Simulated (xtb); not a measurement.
CCl4, charge -1, doublet, at the geometry of the source list (a state made from the parent by changing its charge; the spin is typed, not shown lowest). Base run: GFN2-xTB (xtb).

Geometry (Å):
```xyz
5

Cl     1.3477    -1.1420    -0.0910
C      0.0000     0.0000     0.0000
Cl     0.6272     1.6539    -0.0055
Cl    -1.0642    -0.2316    -1.3938
Cl    -0.9108    -0.2803     1.4902
```
Charge -1, spin multiplicity 2.
All else is at xtb's defaults.
Base energy -20.49957 Eh.

Variants of this job, named by their change:

```csv
change,ΔE vs base (mEh),G_solv (kcal/mol),SCF cycles
base,0.000,-,11
alpb = acetonitrile,-74.400,-46.76,11
acc = 1000,0.005,-,7
alpb = hexane,-50.817,-31.89,11
file = coord,0.000,-,11
etemp = 3000,-0.427,-,11
```

ALPB and GBSA are two models with their own fitted parameters for each solvent, which aren't always the measured dielectric constant.
